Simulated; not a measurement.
in.yaml

```yaml
crystal:
  periodic: [false, false, false]
  atoms:
    - {symbol: Si, position_ang: [-0.111898, 0.000000, 0.563595]}
    - {symbol: N, position_ang: [0.184043, 0.000000, -1.157764]}
    - {symbol: H, position_ang: [0.586270, -1.214569, 1.089744]}
    - {symbol: H, position_ang: [0.586272, 1.214567, 1.089745]}
    - {symbol: H, position_ang: [-0.612107, 0.000001, -1.794945]}
basis:
  gaussian: {orbitals: cc-pVDZ}
magnetization: {spin_polarized: false, initial_magnetization: 4}
correlation: {method: ccsdt_q, electrons: outside_noble_gas}
```

```sh
$ dft run in.yaml --threads 1 --pin off --events-out ev --progress --plain --max-ram 2393MiB
```

Output:

```
900 factors; integrals over basis functions are off by at most 1.5e-7 eV
mean field evaluation 1: about -9380.7679 eV, gradient 1.1e1 eV
mean field evaluation 2: about -9380.8279 eV, gradient 1.1e1 eV
mean field evaluation 4: about -9382.6935 eV, gradient 2.5e0 eV
mean field evaluation 8: about -9382.7733 eV, gradient 2.5e-1 eV
mean field evaluation 16: about -9380.7658 eV, gradient 1.1e1 eV
mean field evaluation 32: about -9380.5500 eV, gradient 1.3e-1 eV
mean field evaluation 64: about -9379.7128 eV, gradient 3.1e-4 eV
mean field evaluation 96: about -9373.5223 eV, gradient 3.2e1 eV
mean field evaluation 128: about -9380.5448 eV, gradient 7.7e-1 eV
mean field evaluation 160: about -9377.3366 eV, gradient 6.4e0 eV
...
mean field -9382.77533321 eV, -344.8106336219 hartree, gradient 3.1e-6 eV, S^2 6.000000; 12 other end points of the search recorded, 0 dependent functions left out
...
determinant -9382.77533321 eV, -344.8106336219 hartree, with singles and doubles -9389.30225304 eV, -345.0504935016 hartree
determinant -9381.40327271 eV, -344.7602113285 hartree, with singles and doubles -9387.77666429 eV, -344.9944291490 hartree
determinant -9380.55627924 eV, -344.7290848926 hartree, with singles and doubles -9387.61579759 eV, -344.9885174067 hartree
determinant -9379.71278068 eV, -344.6980868924 hartree, with singles and doubles -9386.74862131 eV, -344.9566492665 hartree
determinant -9379.60021779 eV, -344.6939502823 hartree, with singles and doubles -9386.40203688 eV, -344.9439125235 hartree
6 core orbitals not correlated: weight in the atoms' cores, before any rotation towards them, 1.000 or more for the frozen orbitals, at most 0.000 for the correlated occupied ones
reference -9382.77533321 eV, -344.8106336219 hartree; 8, 4 occupied and 33, 37 virtual orbitals, 900 factors
second order -5.30609201 eV of doubles, -0.14710178 eV of singles
...
cycle  14  -6.74081594 eV  change   -4.7e-5 eV  update   1.0e-4
cycle  15  -6.74073244 eV  change    8.3e-5 eV  update   6.5e-5
cycle  16  -6.74071519 eV  change    1.7e-5 eV  update   4.1e-5
cycle  17  -6.74072527 eV  change   -1.0e-5 eV  update   2.6e-5
cycle  18  -6.74073166 eV  change   -6.4e-6 eV  update   1.6e-5
cycle  19  -6.74074188 eV  change   -1.0e-5 eV  update   1.1e-5
cycle  20  -6.74074401 eV  change   -2.1e-6 eV  update   5.7e-6
cycle  21  -6.74074150 eV  change    2.5e-6 eV  update   3.1e-6
cycle  22  -6.74074193 eV  change   -4.3e-7 eV  update   1.9e-6
cycle  23  -6.74074147 eV  change    4.5e-7 eV  update   1.0e-6
perturbative correction -0.00848216 eV, -0.0003117138 hartree
Total energy: -9389.52455684 eV, -345.0586630157 hartree
```

For the same geometry and basis UCCSDT(Q) lies 2.6 meV lower.

Ran on 1 thread of Arm Neoverse V1, shared host: 47 s wall, 0.61 GiB peak host memory.
